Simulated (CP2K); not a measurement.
# Si2NH6 (SMILES N[SiH][SiH3]): UPBE/DZVP-MOLOPT-SR-GTH (core potential)

What is the vertical doublet–quartet gap of Si2NH6 at UPBE/DZVP-MOLOPT-SR-GTH (core potential)? 

The calculation is run with CP2K 2026.2.

## Step 1: The molecule

Si2NH6: 9 atoms, total charge 0, spin state doublet. As SMILES, `N[SiH][SiH3]`. The shape is that of a PBE0-D4/def2-TZVP optimisation. This is one conformer, not always the lowest.

Bond lengths: N1–Si2 1.725 Å, Si2–Si3 2.338 Å, N1–H4 1.007 Å, N1–H5 1.007 Å, Si2–H6 1.494 Å, Si3–H7 1.491 Å, Si3–H8 1.490 Å, Si3–H9 1.488 Å. Some angles: N1–Si2–Si3 110.8°, N1–Si2–H6 105.7°, Si3–Si2–H6 112.7°, Si2–N1–H4 121.0°, Si2–N1–H5 120.5°, Si2–Si3–H7 114.8°, Si2–Si3–H8 108.4°, Si2–Si3–H9 108.6°, H4–N1–H5 111.4°, H7–Si3–H8 107.8°.

## Step 2: A single-point energy at UPBE/DZVP-MOLOPT-SR-GTH (core potential)

Contents of calc.inp:

```
&GLOBAL
   PROJECT_NAME calc
   RUN_TYPE ENERGY
   PRINT_LEVEL MEDIUM
&END
&FORCE_EVAL
   METHOD Quickstep
   &DFT
      BASIS_SET_FILE_NAME BASIS_MOLOPT
      POTENTIAL_FILE_NAME GTH_POTENTIALS
      MULTIPLICITY 2
      SPIN_POLARIZED T
      &QS
         METHOD GPW
         EPS_DEFAULT 1.0E-10
      &END
      &MGRID
         CUTOFF 400
         REL_CUTOFF 50
         NGRIDS 4
      &END
      &POISSON
         PERIODIC NONE
         POISSON_SOLVER MULTIPOLE
      &END
      # self-consistent field
      &SCF
         SCF_GUESS ATOMIC
         EPS_SCF 1.0E-05
         MAX_SCF 40
         &OT
            MINIMIZER DIIS
            PRECONDITIONER FULL_ALL
         &END
         &OUTER_SCF
            EPS_SCF 1.0E-05
            MAX_SCF 2
         &END
      &END
      # functional
      &XC
         &XC_FUNCTIONAL PBE
         &END
      &END
      # extra output
      &PRINT
         &MOMENTS
            PERIODIC F
            REFERENCE COM
            MAX_MOMENT 1
         &END
         &MO_CUBES
            NLUMO 2
            NHOMO -1
            WRITE_CUBE F
         &END
         &HIRSHFELD OFF
         &END
      &END
   &END
   &SUBSYS
      &CELL
         ABC 10.3 11.3 11.4
         PERIODIC NONE
      &END
      &COORD
         SCALED T
         N    0.39407767   0.57944690   0.35491667
         Si   0.43169903   0.58491593   0.50230263
         Si   0.53270874   0.40977434   0.56226754
         H    0.34003883   0.51303982   0.32189912
         H    0.38234951   0.65457965   0.30853947
         H    0.51657282   0.69111062   0.51715351
         H    0.65996117   0.38526991   0.50478509
         H    0.44433981   0.30888938   0.53571491
         H    0.55266019   0.41465044   0.69146053
      &END
      &KIND N
         BASIS_SET DZVP-MOLOPT-SR-GTH-q5
         POTENTIAL GTH-PBE-q5
      &END
      &KIND Si
         BASIS_SET DZVP-MOLOPT-SR-GTH-q4
         POTENTIAL GTH-PBE-q4
      &END
      &KIND H
         BASIS_SET DZVP-MOLOPT-SR-GTH-q1
         POTENTIAL GTH-PBE-q1
      &END
   &END
&END
```

The run is started by

```console
OMP_NUM_THREADS=1 cp2k.psmp -i calc.inp > calc.out 2>&1
```

The log of the run:

```text
CP2K| version string:                                       CP2K version 2026.2
[...]
 GLOBAL| Method name                                                        CP2K
[...]
 GLOBAL| Run type                                                         ENERGY
[...]
 DFT| Spin unrestricted (spin-polarized) Kohn-Sham calculation               UKS
 DFT| Multiplicity                                                             2
[...]
 DFT| Charge                                                                   0
[...]
 FUNCTIONAL| PBE:
 QS| Method:                                                                 GPW
[...]
 QS| Density cutoff [a.u.]:                                                200.0
[...]
 QS| Relative density cutoff [a.u.]:                                        25.0
[...]
                             - Atoms:                                          9
[...]
                             - Spherical basis functions:                     69
[...]
 Number of electrons:                                                         10
[...]
     1 OT DIIS     0.15E+00    2.2     0.10227612       -19.1998097996 -1.92E+01
[...]
    27 OT DIIS     0.15E+00    2.6     0.00000976       -21.2967597189 -8.13E-08
  *** SCF run converged in    27 steps ***
[...]
  Overlap energy of the core charge distribution:               0.00000025427058
  Self energy of the core charge distribution:                -53.82944744924379
  Core Hamiltonian energy:                                     14.72825644518491
  Hartree energy:                                              24.84147862644018
  Exchange-correlation energy:                                 -7.03704759556947
  Total energy:                                               -21.29675971891758
[...]
                     Mulliken Population Analysis
 #  Atom  Element  Kind  Atomic population (alpha,beta) Net charge  Spin moment
       1     N        1         2.689174     2.555601    -0.244775     0.133573
       2     Si       2         2.367350     1.612453     0.020197     0.754898
       3     Si       2         2.158297     2.079834    -0.238131     0.078464
       4     H        3         0.441876     0.445393     0.112731    -0.003517
       5     H        3         0.441736     0.445230     0.113034    -0.003493
       6     H        3         0.480372     0.462872     0.056756     0.017500
       7     H        3         0.483739     0.455483     0.060778     0.028256
       8     H        3         0.469090     0.472200     0.058710    -0.003110
       9     H        3         0.468365     0.470935     0.060700    -0.002571
 # Total charge and spin       10.000000     9.000000     0.000000     1.000000
[...]
  Dipole moment [Debye]
    X= -0.1000081E+01 Y=  0.4130729E+00 Z= -0.1306573E+01  Total=      1.6964444
[...]
 WARNING : did not converge in ot_eigensolver
 number of iterations          299  exceeded maximum
 current gradient / target gradient   2.0399569580091173E-005  /    1.0000000000000001E-005
[...]
 HOMO - LUMO gap [eV] :    4.220126
 ENERGY| Total FORCE_EVAL ( QS ) energy [hartree]            -21.296759718917585
[...]
```

Wall time 72 s (1 thread of Arm Neoverse V2, shared host); peak memory 1.2 GiB.

## Step 3: The quartet, same level

Contents of gas.inp:

```
&GLOBAL
   PROJECT_NAME gas
   RUN_TYPE ENERGY
   PRINT_LEVEL MEDIUM
&END GLOBAL

&FORCE_EVAL
   METHOD QS
   &DFT
      BASIS_SET_FILE_NAME BASIS_MOLOPT
      POTENTIAL_FILE_NAME GTH_POTENTIALS
      CHARGE 0
      MULTIPLICITY 4
      LSD T
      &QS
         METHOD GPW
         EPS_DEFAULT 1.0E-10
      &END QS
      &MGRID
         CUTOFF 400
         REL_CUTOFF 50
         NGRIDS 4
      &END MGRID
      &POISSON
         PERIODIC NONE
         POISSON_SOLVER MULTIPOLE
      &END POISSON
      &SCF
         SCF_GUESS ATOMIC
         EPS_SCF 1.0E-05
         MAX_SCF 40
         &OT ON
            MINIMIZER DIIS
            PRECONDITIONER FULL_ALL
         &END OT
         &OUTER_SCF
            EPS_SCF 1.0E-05
            MAX_SCF 2
         &END OUTER_SCF
      &END SCF
      &XC
         &XC_FUNCTIONAL PBE
         &END XC_FUNCTIONAL
      &END XC
      &PRINT
         &MOMENTS
            PERIODIC F
            REFERENCE COM
            MAX_MOMENT 1
         &END MOMENTS
         &MO_CUBES
            NLUMO 2
            NHOMO -1
            WRITE_CUBE F
         &END MO_CUBES
         &HIRSHFELD OFF
         &END HIRSHFELD
      &END PRINT
   &END DFT
   &SUBSYS
      &CELL
         ABC [angstrom] 10.3 11.3 11.4
         PERIODIC NONE
      &END CELL
      &COORD
         N     -0.800100     0.840300    -1.401300
         Si    -0.412600     0.902100     0.278900
         Si     0.627800    -1.077000     0.962500
         H     -1.356700     0.089900    -1.777700
         H     -0.920900     1.689300    -1.930000
         H      0.461600     2.102100     0.448200
         H      1.938500    -1.353900     0.307200
         H     -0.282400    -2.217000     0.659800
         H      0.833300    -1.021900     2.435300
      &END COORD
      &TOPOLOGY
         &CENTER_COORDINATES
         &END CENTER_COORDINATES
      &END TOPOLOGY
      &KIND N
         BASIS_SET DZVP-MOLOPT-SR-GTH-q5
         POTENTIAL GTH-PBE-q5
      &END KIND
      &KIND Si
         BASIS_SET DZVP-MOLOPT-SR-GTH-q4
         POTENTIAL GTH-PBE-q4
      &END KIND
      &KIND H
         BASIS_SET DZVP-MOLOPT-SR-GTH-q1
         POTENTIAL GTH-PBE-q1
      &END KIND
   &END SUBSYS
&END FORCE_EVAL
```

The run is started by

```console
OMP_NUM_THREADS=1 cp2k.psmp -i gas.inp -o gas.out
```

The log of the run (excerpt; [...] marks lines left out):

```text
CP2K| version string:                                       CP2K version 2026.2
[...]
 GLOBAL| Method name                                                        CP2K
[...]
 GLOBAL| Run type                                                         ENERGY
[...]
 DFT| Spin unrestricted (spin-polarized) Kohn-Sham calculation               UKS
 DFT| Multiplicity                                                             4
[...]
 DFT| Charge                                                                   0
[...]
 FUNCTIONAL| PBE:
 QS| Method:                                                                 GPW
[...]
 QS| Density cutoff [a.u.]:                                                200.0
[...]
 QS| Relative density cutoff [a.u.]:                                        25.0
[...]
                             - Atoms:                                          9
[...]
                             - Spherical basis functions:                     69
[...]
 Number of electrons:                                                         11
[...]
     1 OT DIIS     0.15E+00    2.2     0.08348696       -19.6868056123 -1.97E+01
[...]
    38 OT DIIS     0.15E+00    2.5     0.00000757       -21.0814540757 -9.17E-08
  *** SCF run converged in    38 steps ***
[...]
  Overlap energy of the core charge distribution:               0.00000025427119
  Self energy of the core charge distribution:                -53.82944744924379
  Core Hamiltonian energy:                                     14.84451479412335
  Hartree energy:                                              24.92096602880039
  Exchange-correlation energy:                                 -7.01748770366373
  Total energy:                                               -21.08145407571260
[...]
                     Mulliken Population Analysis
 #  Atom  Element  Kind  Atomic population (alpha,beta) Net charge  Spin moment
       1     N        1         2.706241     2.422132    -0.128373     0.284109
       2     Si       2         2.936513     1.232045    -0.168558     1.704468
       3     Si       2         2.395115     1.795795    -0.190910     0.599320
       4     H        3         0.438736     0.438913     0.122351    -0.000177
[...]
  Dipole moment [Debye]
    X= -0.1092698E+01 Y=  0.2167761E+00 Z= -0.1917185E+01  Total=      2.2173361
[...]
 HOMO - LUMO gap [eV] :    0.458254
 ENERGY| Total FORCE_EVAL ( QS ) energy [hartree]            -21.081454075712600
[...]
```

Wall time 99 s (1 thread of Arm Neoverse V2, shared host); peak memory 1.2 GiB.

## Step 4: What came out

At UPBE/DZVP-MOLOPT-SR-GTH (core potential):

| quantity | value |
| --- | --- |
| doublet: total energy | -21.29676 Eh |
| doublet: dipole moment | 1.70 D |
| doublet: HOMO energy (highest over α and β) | -4.07 eV |
| doublet: LUMO energy (lowest over α and β) | -2.55 eV |
| doublet: ⟨S²⟩ | 0.753 |
| quartet: total energy | -21.08145 Eh |
| quartet: dipole moment | 2.22 D |
| quartet: HOMO energy (highest over α and β) | -1.29 eV |
| quartet: ⟨S²⟩ | 3.755 |
| vertical energy of the quartet above the doublet | 5.859 eV |

**Reading.** At this shape the quartet lies 5.86 eV (135 kcal/mol) above the doublet.
